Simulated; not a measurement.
# Nudged elastic band run: BClH₄S

Input file:

```yaml
crystal:
  periodic: [false, false, false]
  atoms:
    - { symbol: B, position_ang: [0.020037, -0.105446, 0.112529] }
    - { symbol: Cl, position_ang: [-0.617464, 0.536105, 1.698069] }
    - { symbol: H, position_ang: [1.192019, 0.12195, -0.102158] }
    - { symbol: H, position_ang: [-0.733035, 0.013739, -0.830912] }
    - { symbol: S, position_ang: [0.081871, -2.140418, 0.259126] }
    - { symbol: H, position_ang: [-1.145625, -2.389076, 0.773802] }
    - { symbol: H, position_ang: [0.684398, -2.285753, 1.462944] }
basis:
  gaussian: { orbitals: def2-SVP }
hamiltonian:
  xc: pbe0
neb:
  order_check: false
  images: 2
  f_tol: 0.03
  max_iterations: 60
  climbing: true
  final_atoms:
    - { symbol: B, position_ang: [0.1425827, -0.57707804, -0.51191234] }
    - { symbol: Cl, position_ang: [-0.14278979, 0.15599116, 2.97865591] }
    - { symbol: H, position_ang: [1.20067421, -0.00683651, -0.55577513] }
    - { symbol: H, position_ang: [-0.89638346, -0.06456557, -0.83167955] }
    - { symbol: S, position_ang: [0.20676697, -2.26899894, 0.03796948] }
    - { symbol: H, position_ang: [-1.1102839, -2.57218377, -0.03535862] }
    - { symbol: H, position_ang: [0.08163427, -0.91522734, 2.29150024] }
  initial_path:
    images:
      - { positions_ang: [[0.020037, -0.105446, 0.112529], [-0.617464, 0.536105, 1.698069], [1.192019, 0.12195, -0.102158], [-0.733035, 0.013739, -0.830912], [0.081871, -2.140418, 0.259126], [-1.145625, -2.389076, 0.773802], [0.684398, -2.285753, 1.462944]] }
      - { positions_ang: [[0.06637875, -0.05470337, 0.01723164], [-0.22355318, 0.22367071, 2.01562665], [1.16213788, -0.04436975, -0.41191136], [-0.84804977, 0.01574646, -0.73114277], [0.02350906, -2.09660748, 0.58409174], [-0.89775764, -2.70749919, 0.18111442], [0.1995359, -1.58513639, 1.71838967]] }
      - { positions_ang: [[0.10722732, -0.21191405, -0.19091547], [-0.06532844, 0.0969661, 2.44248896], [1.16502295, -0.08729858, -0.56311707], [-0.90249926, -0.01035506, -0.73139862], [0.06514105, -2.13946779, 0.5103729], [-0.88597727, -2.76853511, -0.08860578], [-0.00138534, -1.1282945, 1.99457508]] }
      - { positions_ang: [[0.1425827, -0.57707804, -0.51191234], [-0.14278979, 0.15599116, 2.97865591], [1.20067421, -0.00683651, -0.55577513], [-0.89638346, -0.06456557, -0.83167955], [0.20676697, -2.26899894, 0.03796948], [-1.1102839, -2.57218377, -0.03535862], [0.08163427, -0.91522734, 2.29150024]] }
```

Command:

```bash
$ dft run input.yaml --threads 1 --pin off --max-ram 2048MiB --backend cpu --events-out ev --progress --plain --runs-dir out
```

Output, in part (warnings, iteration lines, the closing report on the highest movable image, with atoms numbered from 0):

```
NEB end point (image 0): max|allowed force component| = 1.394e-2 eV/Å (the criterion of neb.relax_end_points is 1.000e-2)
NEB end point (image 3): max|allowed force component| = 2.439e-2 eV/Å (the criterion of neb.relax_end_points is 1.000e-2)
NEB iter   1: max|band force component| = 7.637e0 eV/Å  barrier→ = 2.5537 eV  barrier← = 2.2031 eV  Δτ_max = 0.1942 Å  (98 SCF iters)
NEB iter   2: max|band force component| = 4.503e0 eV/Å  barrier→ = 1.0679 eV  barrier← = 0.7174 eV  Δτ_max = 0.1937 Å  (55 SCF iters)
NEB iter   3: max|band force component| = 1.136e0 eV/Å  barrier→ = 0.6751 eV  barrier← = 0.3246 eV  Δτ_max = 0.1689 Å  (54 SCF iters)
NEB iter   4: max|band force component| = 6.483e-1 eV/Å  barrier→ = 0.6042 eV  barrier← = 0.2537 eV  Δτ_max = 0.0745 Å  (54 SCF iters)
NEB iter   5: max|band force component| = 7.336e-1 eV/Å  barrier→ = 0.5741 eV  barrier← = 0.2235 eV  CI = image 2  Δτ_max = 0.2000 Å  (55 SCF iters)
NEB iter   6: max|band force component| = 9.087e-1 eV/Å  barrier→ = 0.8149 eV  barrier← = 0.4643 eV  CI = image 2  Δτ_max = 0.1213 Å  (59 SCF iters)
NEB iter   7: max|band force component| = 3.949e-1 eV/Å  barrier→ = 0.8203 eV  barrier← = 0.4697 eV  CI = image 2  Δτ_max = 0.1011 Å  (55 SCF iters)
NEB iter   8: max|band force component| = 2.685e-1 eV/Å  barrier→ = 0.7912 eV  barrier← = 0.4407 eV  CI = image 2  Δτ_max = 0.0448 Å  (56 SCF iters)
NEB iter   9: max|band force component| = 5.865e-2 eV/Å  barrier→ = 0.7838 eV  barrier← = 0.4332 eV  CI = image 2  Δτ_max = 0.0098 Å  (52 SCF iters)
NEB iter  10: max|band force component| = 1.492e-2 eV/Å  barrier→ = 0.7832 eV  barrier← = 0.4327 eV  CI = image 2  Δτ_max = 0.0000 Å  (102 SCF iters)
Total energy: -24082.60360482 eV, -885.0193587023 hartree
Atom 0 at     0.109899    -0.369102    -0.032394 Å, force     0.003153    -0.000572     0.009355 eV/Å
Atom 1 at    -0.178857     0.147229     2.014090 Å, force     0.004564    -0.003199    -0.014100 eV/Å
Atom 2 at     1.191674     0.090018    -0.289048 Å, force    -0.000860     0.007926     0.005316 eV/Å
Atom 3 at    -0.888251    -0.006928    -0.595771 Å, force    -0.004582    -0.003847    -0.003222 eV/Å
Atom 4 at     0.251751    -2.261227     0.292811 Å, force     0.006543    -0.011570    -0.011942 eV/Å
Atom 5 at    -1.062930    -2.572604     0.247940 Å, force    -0.006872     0.005612     0.001514 eV/Å
Atom 6 at     0.058915    -1.276286     1.735773 Å, force    -0.001946     0.005650     0.013078 eV/Å
Dipole moment:    -0.189966    -0.249711     0.094316 e Å
```

The forces met the threshold. Another band between the same ends (7 images) ends at a top of the same energy, where a vibrational analysis finds 1 clearly imaginary mode. So few images can step over the top or miss a turn of the path. The orbitals stay closed-shell, which can raise the energy where a bond breaks towards radicals; this wasn't checked here.

Final band (atoms are numbered from 1 in the order of the input):

| image | path coordinate (Å) | energy (eV) | B1–Cl2 (Å) | S5–H7 (Å) | Cl2–H7 (Å) |
| --- | --- | --- | --- | --- | --- |
| 0 | 0.00 | 0.00 | 1.83 | 1.35 | 3.12 |
| 1 | 0.87 | 0.12 | 1.85 | 1.36 | 2.48 |
| 2 | 1.74 | 0.78 | 2.13 | 1.76 | 1.47 |
| 3 | 3.13 | 0.35 | 3.58 | 2.63 | 1.29 |

Time of the run: 17 s on 1 thread of AMD EPYC 9R45 96-Core Processor (Zen 5) (shared host), peak memory 0.15 GiB.
